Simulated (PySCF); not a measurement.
Run record for `C=C(Cl)OC`: X3LYP/cc-pVTZ, IEF-PCM chloroform, full TDDFT, 3 singlets.

Method: TDDFT X3LYP/cc-pVTZ, vertical, IEF-PCM chloroform (non-equilibrium linear response), core orbitals frozen in the response (PySCF 2.14.0, density-fitted response routines). Geometry: GFN2-xTB. The input is one job of a driver script: a line of settings, then coordinates in Å.

Command:
```bash
OMP_NUM_THREADS=1 python probes_run.py task.json out
```

Input:
```
{"job": {"kind": "uv", "xc": "X3LYP", "basis": "cc-pVTZ", "solvent": "chloroform", "nstates": 3, "ntriplets": 0, "tda": false}, "charge": 0, "multiplicity": 1}
C      1.945927    -0.217720     0.267634
C      0.704140     0.194248     0.059684
Cl     0.338902     1.897163     0.040190
O     -0.307809    -0.658451    -0.162213
C     -1.635559    -0.180283    -0.217180
H      2.162187    -1.268897     0.280402
H      2.750616     0.474145     0.413699
H     -2.251305    -1.059243    -0.397387
H     -1.929306     0.289003     0.725748
H     -1.768912     0.534689    -1.033104
```

Output:
```
coarse grid: 9072 points
cycle   1  E = -652.6115450638  dE =  6.484e-01  |g| = 6.274e-01  |ddm| = 6.447e+00
cycle   2  E = -652.5252212216  dE =  8.632e-02  |g| = 9.250e-01  |ddm| = 1.934e+00
cycle   3  E = -652.6852044677  dE = -1.600e-01  |g| = 8.600e-02  |ddm| = 1.168e+00
cycle   4  E = -652.6867572655  dE = -1.553e-03  |g| = 2.692e-02  |ddm| = 1.723e-01
cycle   5  E = -652.6869196075  dE = -1.623e-04  |g| = 8.472e-03  |ddm| = 4.922e-02
cycle   6  E = -652.6869371014  dE = -1.749e-05  |g| = 1.800e-03  |ddm| = 1.451e-02
cycle   7  E = -652.6869377377  dE = -6.362e-07  |g| = 3.404e-04  |ddm| = 2.738e-03
final grid: 83440 points
cycle   8  E = -652.6871166011  dE = -5.398e-05  |g| = 5.909e-03  |ddm| = 7.776e-02
cycle   9  E = -652.6871127711  dE =  3.830e-06  |g| = 7.172e-03  |ddm| = 2.024e-02
cycle  10  E = -652.6871238570  dE = -1.109e-05  |g| = 1.045e-03  |ddm| = 1.112e-02
cycle  11  E = -652.6871240425  dE = -1.855e-07  |g| = 2.986e-04  |ddm| = 1.596e-03
cycle  12  E = -652.6871240600  dE = -1.750e-08  |g| = 9.104e-05  |ddm| = 4.718e-04
cycle  13  E = -652.6871240618  dE = -1.827e-09  |g| = 2.897e-05  |ddm| = 1.380e-04
cycle  14  E = -652.6871240620  dE = -1.779e-10  |g| = 6.477e-06  |ddm| = 4.578e-05
converged SCF energy = -652.6871240620

Static polarisability (au): isotropic 64.026, principal 41.583 65.693 84.802

Singlet excitations
state   eV       nm        f      main configurations
  1   5.7644    215.1   0.00199   H->L+1 0.95
  2   6.4817    191.3   0.46576   H->L 0.94
  3   6.9668    178.0   0.01640   H->L+2 0.90
```

The SCF starts on a coarse grid where the log names one; the energy can jump when the final grid takes over, and dE then counts from the start density on the new grid. H and L stand for HOMO and LUMO; the number after each pair is its weight.

Task: Give S1 in cm⁻¹ and kJ/mol.

Result: 5.7644 eV × 8065.54 = 46493 cm⁻¹; × 96.485 = 556.2 kJ/mol.

Task: How does the lowest singlet excitation compare with the HOMO–LUMO gap?

Result: HOMO -6.45 eV and LUMO 0.36 eV give a gap of 6.81 eV; S1 at 5.76 eV lies 1.05 eV below it.

In short: SCF converged in 14 cycles with 224 basis and 589 fitting functions; HOMO -6.45 eV, LUMO 0.36 eV; lowest singlet 5.76 eV; mean polarisability 64.0 au.

The species at its GFN2-xTB geometry (one conformer only).

Time: 19 s; peak memory 0.88 GiB. Hardware: one thread, Arm Neoverse V1 (aarch64) (shared host).

The values belong to the conformer `[CH2:1]=[C:2]([Cl:3])[O:4][CH3:5]`: C1–C2–O4–C5 172°.
